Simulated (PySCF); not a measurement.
# C₄H₇N: runs on many settings, part 2 of 2

PySCF 2.14.0. Atoms count from 0. Earlier steps stand in the parts before.

### 4 NMR shieldings: PBE0/6-31++G**

What the job is given:

```
{"job": {"kind": "nmr", "xc": "PBE0", "basis": "6-31++G**", "pop": false}, "charge": 0, "multiplicity": 1}
C     -2.062607     0.430130    -0.067671
C     -1.113715    -0.481994     0.011342
C      0.246174    -0.338919    -0.605559
N      1.243021    -0.666010     0.374168
C      2.119932     0.167564     0.684627
H     -1.919569     1.356903    -0.599886
H     -3.028093     0.286405     0.386191
H     -1.262483    -1.404724     0.553478
H      0.342996    -1.082353    -1.406959
H      0.375574     0.669071    -1.032813
H      2.851199    -0.106090     1.431120
H      2.208769     1.169333     0.245935
```

Level: GIAO PBE0/6-31++G** NMR shielding, non-relativistic, gas phase.

What it wrote:

```text
coarse grid: 9752 points
cycle   1  E = -211.0952817585  dE =  5.361e-01  |g| = 3.372e-01  |ddm| = 3.204e+00
cycle   2  E = -211.0795617854  dE =  1.572e-02  |g| = 4.357e-01  |ddm| = 1.110e+00
cycle   3  E = -211.1257433558  dE = -4.618e-02  |g| = 1.103e-01  |ddm| = 5.981e-01
cycle   4  E = -211.1282963214  dE = -2.553e-03  |g| = 2.834e-02  |ddm| = 1.169e-01
cycle   5  E = -211.1284712748  dE = -1.750e-04  |g| = 9.469e-03  |ddm| = 4.073e-02
cycle   6  E = -211.1284933335  dE = -2.206e-05  |g| = 2.869e-03  |ddm| = 1.344e-02
cycle   7  E = -211.1284953961  dE = -2.063e-06  |g| = 5.000e-04  |ddm| = 4.968e-03
final grid: 93432 points
cycle   8  E = -211.0848798975  dE = -2.638e-05  |g| = 6.734e-03  |ddm| = 4.399e-02
cycle   9  E = -211.0848765052  dE =  3.392e-06  |g| = 7.777e-03  |ddm| = 1.966e-02
cycle  10  E = -211.0848919713  dE = -1.547e-05  |g| = 2.070e-03  |ddm| = 1.182e-02
cycle  11  E = -211.0848929778  dE = -1.007e-06  |g| = 1.448e-04  |ddm| = 2.002e-03
cycle  12  E = -211.0848929821  dE = -4.292e-09  |g| = 5.134e-05  |ddm| = 3.352e-04
cycle  13  E = -211.0848929828  dE = -6.374e-10  |g| = 1.687e-05  |ddm| = 9.868e-05
converged SCF energy = -211.0848929828

GIAO shielding tensors (ppm)
atom      isotropic    diamagn.    paramagn.     s11        s22        s33       span
  0 C       89.047     260.146    -171.098     -8.735    100.920    174.958    183.693
  1 C       62.068     257.589    -195.521    -46.291     66.241    166.252    212.543
  2 C      126.971     245.562    -118.590    103.502    122.899    154.513     51.011
  3 N      -96.508     317.300    -413.807   -432.345   -122.389    265.212    697.557
  4 C       55.135     252.761    -197.626    -31.144     64.903    131.647    162.791
  5 H       26.397      33.412      -7.016     23.701     25.815     29.675      5.974
  6 H       26.578      29.734      -3.157     24.093     25.712     29.928      5.835
  7 H       24.941      29.318      -4.376     22.916     24.520     27.388      4.472
  8 H       26.703      30.006      -3.304     24.794     25.773     29.542      4.748
  9 H       28.094      32.807      -4.712     25.919     28.994     29.371      3.452
 10 H       24.525      28.748      -4.223     23.141     24.211     26.221      3.080
 11 H       24.027      30.791      -6.763     21.290     24.474     26.319      5.029
```

It took 4.4 s on 1 thread of AMD EPYC 9R45, shared host; peak memory 0.67 GiB.

Key values: δ C4 143.3, C1 136.4, C0 109.4, C2 71.5, H11 7.82, H10 7.33 ppm.

### 5 Ultraviolet spectrum: KT2/IGLO-II

Settings changed since step 4:

```diff
@@ -1,2 +1,2 @@
-{"job": {"kind": "nmr", "xc": "PBE0", "basis": "6-31++G**", "pop": false}, "charge": 0, "multiplicity": 1}
+{"job": {"kind": "uv", "xc": "KT2", "basis": "IGLO-II", "nstates": 6, "ntriplets": 5, "tda": false, "grid": 3}, "charge": 0, "multiplicity": 1}
 C     -2.062607     0.430130    -0.067671
```

Level: TDDFT KT2/IGLO-II, vertical, gas phase, core orbitals frozen in the response.

What it wrote:

```text
coarse grid: 9752 points
cycle   1  E = -215.0645855616  dE =  4.187e-01  |g| = 4.666e-01  |ddm| = 2.618e+00
cycle   2  E = -214.9689729389  dE =  9.561e-02  |g| = 7.651e-01  |ddm| = 1.260e+00
cycle   3  E = -215.1091801437  dE = -1.402e-01  |g| = 2.494e-01  |ddm| = 8.959e-01
cycle   4  E = -215.1233166684  dE = -1.414e-02  |g| = 4.011e-02  |ddm| = 1.699e-01
cycle   5  E = -215.1235601107  dE = -2.434e-04  |g| = 2.467e-02  |ddm| = 4.352e-02
cycle   6  E = -215.1237221786  dE = -1.621e-04  |g| = 6.147e-03  |ddm| = 2.058e-02
cycle   7  E = -215.1237314009  dE = -9.222e-06  |g| = 1.288e-03  |ddm| = 5.668e-03
final grid: 139032 points
cycle   8  E = -215.0675554764  dE = -4.887e-04  |g| = 1.745e-02  |ddm| = 3.678e-02
cycle   9  E = -215.0674845991  dE =  7.088e-05  |g| = 2.272e-02  |ddm| = 3.348e-02
cycle  10  E = -215.0675972105  dE = -1.126e-04  |g| = 9.261e-03  |ddm| = 2.537e-02
cycle  11  E = -215.0676171535  dE = -1.994e-05  |g| = 1.670e-03  |ddm| = 6.604e-03
cycle  12  E = -215.0676178369  dE = -6.835e-07  |g| = 3.639e-04  |ddm| = 1.327e-03
cycle  13  E = -215.0676178602  dE = -2.331e-08  |g| = 1.960e-04  |ddm| = 3.765e-04
cycle  14  E = -215.0676178705  dE = -1.023e-08  |g| = 3.588e-05  |ddm| = 1.593e-04
cycle  15  E = -215.0676178708  dE = -3.047e-10  |g| = 1.043e-05  |ddm| = 4.072e-05
converged SCF energy = -215.0676178708

Static polarisability (au): isotropic 55.490, principal 40.032 52.677 73.760

Singlet excitations
state   eV       nm        f      main configurations
  1   4.8423    256.0   0.00132   H->L 0.97
  2   5.2425    236.5   0.00938   H-1->L 0.92
  3   5.5322    224.1   0.00209   H->L+1 0.98
  4   6.8090    182.1   0.03832   H-2->L 0.49, H-2->L+1 0.42
  5   7.0977    174.7   0.03795   H->L+2 0.93
  6   7.2153    171.8   0.06415   H-3->L 0.52, H-2->L+1 0.33, H-2->L 0.08

Triplet excitations (Tamm-Dancoff, eV): 4.1246 4.4949 4.9836 5.3134 5.3446
```

It took 12 s on 1 thread of AMD EPYC 9R45, shared host; peak memory 0.67 GiB.

Frontier orbitals and where they lie:

| orbital | eV | atoms |
| --- | --- | --- |
| HOMO−3 | -8.68 | C1 18 %, H7 15 %, C2 15 % |
| HOMO−2 | -7.54 | C4 36 %, N3 31 %, C2 9 % |
| HOMO−1 | -6.51 | C0 48 %, C1 39 % |
| HOMO | -6.00 | N3 67 %, H11 9 %, H9 6 % |
| LUMO | -1.39 | C4 42 %, N3 33 %, C0 7 % |
| LUMO+1 | -0.55 | C1 37 %, C0 35 %, N3 10 % |
| LUMO+2 | 0.99 | H9 24 %, H11 20 %, H8 12 % |

With each of the 6 states as a Gaussian band of 0.4 eV half-width at 1/e, the curve within the window shown has maxima at 236 nm (ε 450), 175 nm (ε 4,800) L/(mol cm). Beyond the last state computed it falls off for lack of states. The curve at chosen wavelengths:

nm, ε (L/mol/cm) and a bar:
```
      165       2065 #############
      170       4061 #########################
      175       4835 ##############################
      180       3996 #########################
      185       2528 ################
      190       1275 ########
      195        516 ###
      201        138 #
      206         61 
      211         78 
      216        147 #
      221        246 #
      226        349 ##
      231        425 ###
      236        450 ###
      241        421 ###
      246        355 ##
      251        274 ##
      256        198 #
      262        126 #
      267         83 
      272         53 
      277         33 
      282         20 
      287         12 
      292          7
```

Leading natural transition orbitals of singlet state 6: the hole lies on H7 19 %; C1, C2 about 15 % each; H5, H6 about 14 % each; the particle on N3 38 %; C4 33 %; H10, H11 about 11 % each.

Leading natural transition orbitals of singlet state 1: the hole lies on N3 63 %; H11 11 %; H9 8 %; the particle on N3 26 %; C4 25 %; C0, C1 about 9 % each.

Further results of this job:

| property | computed |
| --- | --- |
| dipole moment (D) | 1.19 |
| polarisability (Å³) | 8.22 |
| HOMO–LUMO gap (eV) | 4.62 |
| −ε(HOMO) (eV) | 6.00 |

### 6 Excited states and response: mPW1PW91/pcseg-1

Settings changed since step 5:

```diff
@@ -1,2 +1,2 @@
-{"job": {"kind": "uv", "xc": "KT2", "basis": "IGLO-II", "nstates": 6, "ntriplets": 5, "tda": false, "grid": 3}, "charge": 0, "multiplicity": 1}
+{"job": {"kind": "uv", "xc": "mPW1PW91", "basis": "pcseg-1", "nstates": 6, "ntriplets": 2, "tda": false, "scf": {"aux": "def2-qzvpp-jkfit"}}, "charge": 0, "multiplicity": 1}
 C     -2.062607     0.430130    -0.067671
```

Level: TDDFT mPW1PW91/pcseg-1, vertical, gas phase, core orbitals frozen in the response.

What it wrote:

```text
final grid: 93432 points
cycle   1  E = -211.2087037060  dE =  5.390e-01  |g| = 3.069e-01  |ddm| = 3.317e+00
cycle   2  E = -211.1973616730  dE =  1.134e-02  |g| = 3.918e-01  |ddm| = 6.962e-01
cycle   3  E = -211.2334908215  dE = -3.613e-02  |g| = 9.843e-02  |ddm| = 4.016e-01
cycle   4  E = -211.2354655043  dE = -1.975e-03  |g| = 2.852e-02  |ddm| = 8.935e-02
cycle   5  E = -211.2356430369  dE = -1.775e-04  |g| = 9.274e-03  |ddm| = 3.119e-02
cycle   6  E = -211.2356641535  dE = -2.112e-05  |g| = 2.762e-03  |ddm| = 1.045e-02
cycle   7  E = -211.2356660586  dE = -1.905e-06  |g| = 4.713e-04  |ddm| = 2.717e-03
cycle   8  E = -211.2356661112  dE = -5.267e-08  |g| = 1.235e-04  |ddm| = 5.525e-04
cycle   9  E = -211.2356661149  dE = -3.692e-09  |g| = 2.801e-05  |ddm| = 1.286e-04
cycle  10  E = -211.2356661151  dE = -1.788e-10  |g| = 6.486e-06  |ddm| = 3.442e-05
converged SCF energy = -211.2356661151

Static polarisability (au): isotropic 50.192, principal 35.118 48.046 67.413

Singlet excitations
state   eV       nm        f      main configurations
  1   5.0273    246.6   0.00224   H->L 0.94
  2   6.3669    194.7   0.02410   H-1->L 0.93
  3   6.5776    188.5   0.00211   H->L+1 0.94
  4   7.6120    162.9   0.09201   H-2->L 0.63, H-2->L+1 0.26
  5   7.8469    158.0   0.37619   H-1->L+1 0.76, H->L+2 0.10
  6   8.0219    154.6   0.16021   H->L+2 0.68, H-2->L+1 0.18

Triplet excitations (Tamm-Dancoff, eV): 4.1494 4.4805
```

Run time: 3.9 s. Hardware: 1 thread of AMD EPYC 9R45, shared host; peak memory 0.67 GiB.

This run: HOMO -7.36 eV, LUMO -0.31 eV; lowest singlet 5.03 eV.

### 7 Comparing the runs: NMR shifts

Shifts (ppm) of some atoms, chosen among heavy atoms and hydrogens apart, with basis size and wall time:

| run | C4 | C1 | C0 | C2 | H11 | H10 | N3 | functions | time |
| --- | --- | --- | --- | --- | --- | --- | --- | --- | --- |
| PBE0/IGLO-II | 152.7 | 146.5 | 118.3 | 74.0 | 7.65 | 7.06 | 406.3 | 152 | 8.2 s |
| PBE0/6-31++G** | 143.3 | 136.4 | 109.4 | 71.5 | 7.82 | 7.33 | 369.3 | 132 | 4.4 s |

### 8 Side by side: electronic excitations

Excitations and ground-state properties, with basis size and wall time:

| run | lowest singlet (eV) | brightest (eV) | f | gap (eV) | α (Å³) | μ (D) | functions | time |
| --- | --- | --- | --- | --- | --- | --- | --- | --- |
| KT2/IGLO-II | 4.84 | 7.22 | 0.064 | 4.62 | 8.22 | 1.19 | 152 | 12 s |
| mPW1PW91/pcseg-1 | 5.03 | 7.85 | 0.376 | 7.05 | 7.44 | 1.43 | 105 | 3.9 s |

### 9 Outcome

What follows sums up all 2 parts.

```
                                                                  quantity                                   value
                                     13C shifts against TMS (PBE0/IGLO-II)           152.7, 146.5, 118.3, 74.0 ppm
     1H shifts against TMS (PBE0/IGLO-II, means over atoms taken as alike)  7.65, 7.06, 6.78, 5.34, 5.17, 4.43 ppm
                                     15N shifts against NH3 (PBE0/IGLO-II)                               406.3 ppm
potential on the surface of density 0.002 e/bohr³, 1st and 99th percentile                      -1.59 V and 0.89 V
                       largest coupling of the table (BHandHLYP/def2-SVPD)                1J(C,H) C4–H10, 241.8 Hz
                                              lowest singlet (KT2/IGLO-II)             4.84 eV (256 nm), f = 0.001
                                  brightest single state of those computed             state 6, 7.22 eV, f = 0.064
                                                            lowest triplet                                 4.12 eV
                                                  range of the shift of N3                      369.3 to 406.3 ppm
                                               range of the lowest singlet                         4.84 to 5.03 eV
```

What this shows: Single values in the summary come from the first sound run of each kind (PBE0/IGLO-II; BHandHLYP/def2-SVPD; KT2/IGLO-II), which need not be the best level. By nearest atom (PBE0/IGLO-II), the HOMO sits on N3 64 %; H11 10 % and the LUMO on N3 29 %; C4 28 %. In the run at BHandHLYP/def2-SVPD, the largest coupling of the table is C4–H10, 241.8 Hz, of which the Fermi-contact term gives 241.5 Hz. Couplings across rotatable bonds belong to this one conformer; where others are populated, the observed values are averages. The first singlet state (HOMO→LUMO 0.97) lies at 4.84 eV and is weak; of the 6 states computed, the strongest absorption comes from state 6 at 7.22 eV (the last computed, so partners may be missing). The lowest triplet lies 0.72 eV below the lowest singlet (triplets in Tamm-Dancoff, singlets in full TDDFT). At KT2/IGLO-II, states above −ε(HOMO) (6.00 eV) lie where TDDFT describes them poorly and they hang on the basis; the brightest is among them. The basis of KT2/IGLO-II has no diffuse functions, so Rydberg states are missing and the high states are unreliable. In ppm, N3 moves most: its shift spreads over 37.0 ppm, from 369.3 (PBE0/6-31++G**) to 406.3 (PBE0/IGLO-II). The lowest singlet runs from 4.84 eV (KT2/IGLO-II) to 5.03 eV (mPW1PW91/pcseg-1), while the orbital gap spans 4.62 to 7.05 eV. The lowest state need not be the same one in every run. Couplings from bases without tight functions are rough.
